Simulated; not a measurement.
**Nudged elastic band run: ClH$_{7}$Si$_{2}$**

input.yaml

```yaml
crystal:
  periodic: [false, false, false]
  atoms:
    - { symbol: Si, position_ang: [0.408789, 0.015089, 0.078754] }
    - { symbol: Si, position_ang: [0.33718, 0.016696, 2.417989] }
    - { symbol: H, position_ang: [-1.068327, -0.166201, 2.902611] }
    - { symbol: H, position_ang: [1.148712, -1.093812, 2.99024] }
    - { symbol: H, position_ang: [0.830547, 1.309421, 2.969723] }
    - { symbol: H, position_ang: [1.817314, 0.176376, -0.380059] }
    - { symbol: H, position_ang: [-0.407161, 1.134876, -0.466028] }
    - { symbol: H, position_ang: [-0.122838, -1.273521, -0.444965] }
    - { symbol: Cl, position_ang: [-3.831354, -0.023038, 1.065305] }
    - { symbol: H, position_ang: [-2.871464, -0.095885, 1.91983] }
basis:
  gaussian: { orbitals: "6-31G*" }
hamiltonian:
  xc: pbe0
neb:
  order_check: false
  images: 5
  f_tol: 0.05
  max_iterations: 60
  final_atoms:
    - { symbol: Si, position_ang: [-0.58952832, 0.18050467, -0.90771085] }
    - { symbol: Si, position_ang: [-0.0450422, -0.22885191, 3.5079703] }
    - { symbol: H, position_ang: [-0.35315857, -0.62375965, 4.90880231] }
    - { symbol: H, position_ang: [1.14727747, -0.98212341, 3.0315643] }
    - { symbol: H, position_ang: [0.23793278, 1.2304831, 3.45075844] }
    - { symbol: H, position_ang: [0.30428843, 0.86739054, 0.05790591] }
    - { symbol: H, position_ang: [-0.12100347, 0.41553444, -2.29624323] }
    - { symbol: H, position_ang: [-0.63921692, -1.27381492, -0.61889789] }
    - { symbol: Cl, position_ang: [-2.49215252, 0.95890735, -0.71552667] }
    - { symbol: H, position_ang: [-1.20799868, -0.54426921, 2.63477739] }
  initial_path:
    images:
      - { positions_ang: [[0.408789, 0.015089, 0.078754], [0.33718, 0.016696, 2.417989], [-1.068327, -0.166201, 2.902611], [1.148712, -1.093812, 2.99024], [0.830547, 1.309421, 2.969723], [1.817314, 0.176376, -0.380059], [-0.407161, 1.134876, -0.466028], [-0.122838, -1.273521, -0.444965], [-3.831354, -0.023038, 1.065305], [-2.871464, -0.095885, 1.91983]] }
      - { positions_ang: [[0.27953266, 0.00982616, 0.05458163], [0.21796416, 0.01037684, 2.47062651], [-1.16040641, -0.24547796, 2.94898841], [1.09161447, -1.04316148, 3.01979499], [0.64774431, 1.31902038, 3.00283719], [1.6800355, 0.11562639, -0.40593183], [-0.48944607, 1.15449, -0.47408502], [-0.30304413, -1.24536825, -0.46057662], [-3.31991273, -0.01269382, 0.95524234], [-2.40268375, -0.06263726, 1.9419224]] }
      - { positions_ang: [[0.15027632, 0.00456333, 0.03040926], [0.09874831, 0.00405767, 2.52326402], [-1.25248583, -0.32475493, 2.99536581], [1.03451695, -0.99251096, 3.04934999], [0.46494163, 1.32861976, 3.03595138], [1.54275699, 0.05487678, -0.43180465], [-0.57173114, 1.174104, -0.48214204], [-0.48325025, -1.2172155, -0.47618824], [-2.80847147, -0.00234964, 0.84517967], [-1.93390351, -0.02938952, 1.96401481]] }
      - { positions_ang: [[0.02101997, -0.00069951, 0.00623689], [-0.02046753, -0.00226149, 2.57590153], [-1.34456524, -0.40403189, 3.04174322], [0.97741942, -0.94186043, 3.07890498], [0.28213894, 1.33821915, 3.06906557], [1.40547849, -0.00587283, -0.45767748], [-0.6540162, 1.19371801, -0.49019906], [-0.66345638, -1.18906276, -0.49179986], [-2.2970302, 0.00799454, 0.73511701], [-1.46512326, 0.00385822, 1.98610721]] }
      - { positions_ang: [[-0.18249612, 0.05970188, -0.29841236], [-0.02865909, -0.07779163, 2.88659112], [-1.01409635, -0.47727448, 3.66409625], [1.03403877, -0.95528143, 3.06312476], [0.26740355, 1.30230713, 3.19629652], [1.03841514, 0.28521496, -0.28581635], [-0.47634529, 0.93432348, -1.09221378], [-0.65537656, -1.21731348, -0.53416587], [-2.36207098, 0.32496548, 0.25156912], [-1.37941507, -0.17885092, 2.2023306]] }
      - { positions_ang: [[-0.38601222, 0.12010327, -0.6030616], [-0.03685064, -0.15332177, 3.19728071], [-0.68362746, -0.55051707, 4.28644928], [1.09065812, -0.96870242, 3.04734453], [0.25266816, 1.26639512, 3.32352748], [0.67135178, 0.57630275, -0.11395522], [-0.29867438, 0.67492896, -1.69422851], [-0.64729674, -1.2455642, -0.57653188], [-2.42711175, 0.64193641, -0.23197878], [-1.29370687, -0.36156006, 2.41855399]] }
      - { positions_ang: [[-0.58952832, 0.18050467, -0.90771085], [-0.0450422, -0.22885191, 3.5079703], [-0.35315857, -0.62375965, 4.90880231], [1.14727747, -0.98212341, 3.0315643], [0.23793278, 1.2304831, 3.45075844], [0.30428843, 0.86739054, 0.05790591], [-0.12100347, 0.41553444, -2.29624323], [-0.63921692, -1.27381492, -0.61889789], [-2.49215252, 0.95890735, -0.71552667], [-1.20799868, -0.54426921, 2.63477739]] }
```

Command:

```bash
$ dft run input.yaml --threads 1 --pin off --max-ram 2048MiB --backend cpu --events-out ev --progress --plain --runs-dir out
```

Output, in part (warnings, iteration lines, the closing report on the highest movable image, with atoms numbered from 0):

```
NEB end point (image 0): max|allowed force component| = 1.623e-2 eV/Å (the criterion of neb.relax_end_points is 1.000e-2)
NEB end point (image 6): max|allowed force component| = 1.014e-2 eV/Å (the criterion of neb.relax_end_points is 1.000e-2)
NEB iter   1: max|band force component| = 8.260e0 eV/Å  barrier→ = 5.4488 eV  barrier← = 6.3110 eV  Δτ_max = 0.2000 Å  (156 SCF iters)
NEB iter   2: max|band force component| = 3.437e0 eV/Å  barrier→ = 2.4377 eV  barrier← = 3.2999 eV  Δτ_max = 0.2000 Å  (129 SCF iters)
NEB iter   3: max|band force component| = 1.782e0 eV/Å  barrier→ = 2.4433 eV  barrier← = 3.3055 eV  Δτ_max = 0.2000 Å  (130 SCF iters)
NEB iter   4: max|band force component| = 1.222e0 eV/Å  barrier→ = 2.7249 eV  barrier← = 3.5871 eV  Δτ_max = 0.2000 Å  (126 SCF iters)
NEB iter   5: max|band force component| = 1.404e0 eV/Å  barrier→ = 2.6775 eV  barrier← = 3.5397 eV  Δτ_max = 0.2000 Å  (126 SCF iters)
NEB iter   6: max|band force component| = 1.683e0 eV/Å  barrier→ = 1.9975 eV  barrier← = 2.8597 eV  Δτ_max = 0.1006 Å  (129 SCF iters)
NEB iter   7: max|band force component| = 1.399e0 eV/Å  barrier→ = 1.6834 eV  barrier← = 2.5456 eV  Δτ_max = 0.1019 Å  (125 SCF iters)
NEB iter   8: max|band force component| = 1.387e0 eV/Å  barrier→ = 1.3046 eV  barrier← = 2.1668 eV  Δτ_max = 0.0498 Å  (121 SCF iters)
NEB iter   9: max|band force component| = 1.177e0 eV/Å  barrier→ = 1.0985 eV  barrier← = 1.9607 eV  CI = image 3  Δτ_max = 0.1003 Å  (122 SCF iters)
NEB iter  10: max|band force component| = 1.346e0 eV/Å  barrier→ = 1.2631 eV  barrier← = 2.1253 eV  CI = image 3  Δτ_max = 0.2000 Å  (119 SCF iters)
NEB iter  11: max|band force component| = 2.177e0 eV/Å  barrier→ = 1.6475 eV  barrier← = 2.5097 eV  CI = image 3  Δτ_max = 0.2000 Å  (124 SCF iters)
NEB iter  12: max|band force component| = 1.465e0 eV/Å  barrier→ = 1.8851 eV  barrier← = 2.7473 eV  CI = image 3  Δτ_max = 0.2000 Å  (125 SCF iters)
NEB iter  13: max|band force component| = 4.310e-1 eV/Å  barrier→ = 1.8184 eV  barrier← = 2.6806 eV  CI = image 3  Δτ_max = 0.1688 Å  (126 SCF iters)
NEB iter  14: max|band force component| = 5.387e-1 eV/Å  barrier→ = 1.8062 eV  barrier← = 2.6684 eV  CI = image 3  Δτ_max = 0.0688 Å  (123 SCF iters)
NEB iter  15: max|band force component| = 2.960e-1 eV/Å  barrier→ = 1.7875 eV  barrier← = 2.6497 eV  CI = image 3  Δτ_max = 0.0841 Å  (116 SCF iters)
NEB iter  16: max|band force component| = 2.730e-1 eV/Å  barrier→ = 1.7724 eV  barrier← = 2.6346 eV  CI = image 3  Δτ_max = 0.0840 Å  (120 SCF iters)
NEB iter  17: max|band force component| = 3.441e-1 eV/Å  barrier→ = 1.7687 eV  barrier← = 2.6309 eV  CI = image 3  Δτ_max = 0.0421 Å  (120 SCF iters)
NEB iter  18: max|band force component| = 2.361e-1 eV/Å  barrier→ = 1.7679 eV  barrier← = 2.6301 eV  CI = image 3  Δτ_max = 0.0420 Å  (113 SCF iters)
NEB iter  19: max|band force component| = 1.226e-1 eV/Å  barrier→ = 1.7671 eV  barrier← = 2.6293 eV  CI = image 3  Δτ_max = 0.0420 Å  (120 SCF iters)
NEB iter  20: max|band force component| = 9.438e-2 eV/Å  barrier→ = 1.7668 eV  barrier← = 2.6290 eV  CI = image 3  Δτ_max = 0.0839 Å  (113 SCF iters)
NEB iter  21: max|band force component| = 8.325e-2 eV/Å  barrier→ = 1.7668 eV  barrier← = 2.6290 eV  CI = image 3  Δτ_max = 0.0839 Å  (109 SCF iters)
NEB iter  22: max|band force component| = 5.995e-2 eV/Å  barrier→ = 1.7667 eV  barrier← = 2.6289 eV  CI = image 3  Δτ_max = 0.0840 Å  (102 SCF iters)
NEB iter  23: max|band force component| = 3.442e-2 eV/Å  barrier→ = 1.7667 eV  barrier← = 2.6289 eV  CI = image 3  Δτ_max = 0.0000 Å  (219 SCF iters)
Total energy: -28377.26982344 eV, -1042.8454312071 hartree
Atom 0 at    -0.226641     0.046351     0.086638 Å, force     0.002950     0.001738    -0.003918 eV/Å
Atom 1 at    -0.064210    -0.015632     2.651424 Å, force    -0.002189     0.000550     0.002096 eV/Å
Atom 2 at    -1.158677    -0.125272     3.647911 Å, force     0.001980    -0.000109    -0.001796 eV/Å
Atom 3 at     0.837257    -1.191039     2.701553 Å, force     0.000452    -0.000683    -0.000018 eV/Å
Atom 4 at     0.652622     1.276227     2.770639 Å, force    -0.000313    -0.000359     0.000077 eV/Å
Atom 5 at     1.243764     0.145999     0.412675 Å, force    -0.000422     0.000104     0.000225 eV/Å
Atom 6 at    -0.569040     1.340321    -0.531581 Å, force     0.000363    -0.000289     0.000346 eV/Å
Atom 7 at    -0.375991    -1.244306    -0.610163 Å, force    -0.000429    -0.001058     0.000497 eV/Å
Atom 8 at    -2.817163    -0.159973     0.499782 Å, force    -0.001229    -0.000507    -0.000050 eV/Å
Atom 9 at    -1.280523    -0.072674     1.424521 Å, force    -0.001162     0.000611     0.002541 eV/Å
Dipole moment:     0.970079     0.062736     0.341265 e Å
```

The forces met the threshold. Neighbouring images differ by up to 2.0 eV, so the band resolves the path poorly. A vibrational analysis at the climbing image gives one clearly imaginary mode, 845i cm⁻¹: a first-order saddle point. The orbitals stay closed-shell, which can raise the energy where a bond breaks towards radicals; this wasn't checked here.

Final band (atoms are numbered from 1 in the order of the input):

| image | path coordinate (Å) | energy (eV) | Si1–Si2 (Å) | Cl9–H10 (Å) | Si1–Cl9 (Å) |
| --- | --- | --- | --- | --- | --- |
| 0 | 0.00 | 0.00 | 2.34 | 1.29 | 4.35 |
| 1 | 0.93 | 0.05 | 2.34 | 1.29 | 3.73 |
| 2 | 1.86 | 0.47 | 2.37 | 1.32 | 3.17 |
| 3 | 2.79 | 1.77 | 2.57 | 1.80 | 2.63 |
| 4 | 4.45 | -0.27 | 3.47 | 2.32 | 2.09 |
| 5 | 6.11 | -0.85 | 4.33 | 3.21 | 2.06 |
| 6 | 7.78 | -0.86 | 4.47 | 3.89 | 2.06 |

Run time: 5.3 min on 1 thread of Arm Neoverse V2 (shared host), peak memory 0.14 GiB.
